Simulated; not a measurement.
C5H12S, SMILES `CCCCSC`, charge 0, multiplicity 1.

Give a relaxed structure at PBE0-D4/def2-TZVP (the Gaussian-basis code of the program). (An estimate is asked.)

The calculation gave: 
Z-matrix (Å, degrees):
```
C
C 1 1.518
H 1 1.094 2 111.4
H 1 1.092 2 111.5 3 120.3
H 1 1.094 2 111.1 3 -119.7
C 2 1.519 1 112.7 3 59.4
H 2 1.097 1 109.7 3 -62.3
H 2 1.094 1 110.1 3 -178.7
C 6 1.520 2 114.1 1 178.9
H 6 1.097 2 109.4 1 -60.0
H 6 1.096 2 109.6 1 55.5
S 9 1.807 6 115.7 2 -64.3
H 9 1.094 6 110.2 2 54.0
H 9 1.094 6 110.9 2 172.2
C 12 1.796 9 100.4 6 -70.0
H 15 1.090 12 106.8 9 -175.5
H 15 1.092 12 111.0 9 -57.3
H 15 1.091 12 112.1 9 65.9
```
This is one stationary point; other conformers may exist.

Wall-clock time of a run on this molecule (18 atoms): PBE0-D4/def2-TZVP relaxation, 18 s. It ran on one NVIDIA H100 GPU, with 2 threads of AMD EPYC 7R13. The host and GPU were shared with other jobs. The program was a development build.
